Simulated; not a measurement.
**One molecule, several partners**

OCS beside different partners, each pair relaxed from a docking trial to one local arrangement, named by its closest contact against the van der Waals radii; a more strongly bound one may exist. Pairs that react, share a proton or have a doubtful reference are left out. Counterpoise interaction energies from the frozen fragments; negative means bound. Gas-phase electronic energies, without zero-point energy, by CCSD(T) at an estimated basis limit (MP2 extrapolated from triple and quadruple zeta, plus CCSD(T) − MP2 in triple zeta); the program, def2-TZVPPD and QZVPPD, frozen cores, on PBE0-D4/def2-TZVP structures. Extrapolation: Hartree–Fock as exp(−7.88 √X), correlation as X^−2.97.

| partner | closest contact, atom of OCS first (Å) | interaction energy (kcal/mol) |
| --- | --- | --- |
| HCN | C···N 3.24 | -1.29 |
| NH₃ | C···N 3.16 | -1.74 |
| CH₂O (SMILES C=O) | C···O 3.08 | -1.89 |
| CO | C···C 3.45 | -0.84 |
| HCl | O···H 2.19 | ? |
| NH₄⁺ | O···H 1.73 | -12.43 |

Question: What is the interaction energy with HCl? (Judge from chemistry; the value comes from the calculation.)

Answer: The calculation gives: -1.90 kcal/mol. It counts from the two fragments frozen as in the pair.

No T1 diagnostic of these runs exceeds 0.019.

For scale, one of the runs: CCSD(T)/def2-TZVPPD, 239 basis functions, launched by `dft run in.yaml --threads 4 --pin off --events-out ev --progress --plain --max-ram 9574MiB`. The run took 67 s on 4 CPU threads of an Intel Xeon Platinum 8259CL (shared host), with 4.6 GiB of host memory at its peak.
